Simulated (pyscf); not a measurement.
**Proton transfer: H₂C⁻–Cl + HF -> H₃C–Cl + F⁻**

Gas phase, singlet surface, charge -1. Bonds broken: F3–H4. Bonds formed: C2–H4. Structures and frequencies: ωB97X-D3(BJ)/def2-SVPD in PySCF. MP2 and CC: frozen core, UHF for open shells. ΔMP2 is the change of the MP2 total energy from the triple- to the quadruple-zeta basis.

Transition state (Å):

```xyz
6

Cl     0.8402    -1.3646    -1.0604
C      1.0120     0.0460     0.0715
F     -1.3690     1.2914    -0.5710
H     -0.5093     0.8102    -0.3616
H      0.3408    -0.0263     0.9270
H      1.2362     0.9734    -0.4549
```

One imaginary mode, 724i cm⁻¹; descent along it reached the two sides named, in the forms told below.

| bond | change | reactant side (Å) | saddle | product side |
|---|---|---|---|---|
| F3–H4 | breaks | 0.964 | 1.007 | 1.649 |
| C2–H4 | forms | 2.006 | 1.757 | 1.136 |

Electronic energies relative to the separated reactants (kJ/mol):

```csv
level,barrier,reaction energy,reverse barrier
ωB97X-D3(BJ)/def2-TZVPD,-61.6,-142.9,81.2
PBE/def2-TZVPD,-73.1,-136.5,63.3
r²SCAN/def2-TZVPD,-67.5,-128.9,61.4
B3LYP-D3(BJ)/def2-TZVPD,-62.2,-138.1,75.9
PBE0-D3(BJ)/def2-TZVPD,-69.7,-132.4,62.7
M06-2X/def2-TZVPD,-62.2,-121.0,58.8
ωB97M-D3(BJ)/def2-TZVPD,-59.5,-131.3,71.8
HF/def2-TZVPD,-15.3,-118.6,103.3
MP2/def2-QZVPPD,-61.6,-131.7,70.1
CCSD/def2-TZVPPD,-47.4,-124.0,76.7
CCSD(T)/def2-TZVPPD,-52.1,-123.9,71.8
CCSD(T)/def2-TZVPPD + ΔMP2(QZVPPD),-51.5,-119.3,67.8
```

With CCSD(T)/def2-TZVPPD + ΔMP2(QZVPPD) energies and thermal terms (ideal gas, 1 atm, RRHO with modes under 100 cm⁻¹ raised to 100, one conformer, R ln 2 for rigid chiral ones), in kJ/mol:

| T (K) | ΔH‡ | ΔG‡ | ΔH | ΔG |
|---|---|---|---|---|
| 298 | -51.2 | -13.4 | -106.6 | -95.3 |
| 600 | -52.4 | 25.5 | -108.6 | -82.8 |
| 900 | -51.9 | 64.3 | -108.5 | -69.9 |
| 1200 | -50.7 | 102.9 | -107.4 | -57.1 |

On the reactant side the descent ends in a bound adduct, 69.6 kJ/mol under the separated species and 8.0 kJ/mol under the saddle at ωB97X-D3(BJ)/def2-TZVPD. On the product side the descent ends in a bound adduct (not fully relaxed), 66.4 kJ/mol under the separated species and 147.6 kJ/mol under the saddle at ωB97X-D3(BJ)/def2-TZVPD. At ωB97X-D3(BJ), PBE, r²SCAN, B3LYP-D3(BJ), PBE0-D3(BJ), M06-2X, ωB97M-D3(BJ), HF, MP2, CCSD, CCSD(T), CCSD(T) the saddle lies under the separated reactants, which points to a path from their complex (located at ωB97X-D3(BJ) alone). This is the saddle that the search found; another between the same sides may lie lower. The angle at the transferred H is 177°. The CCSD(T) − MP2 part came from the unnamed code, without density fitting, on the same reference.
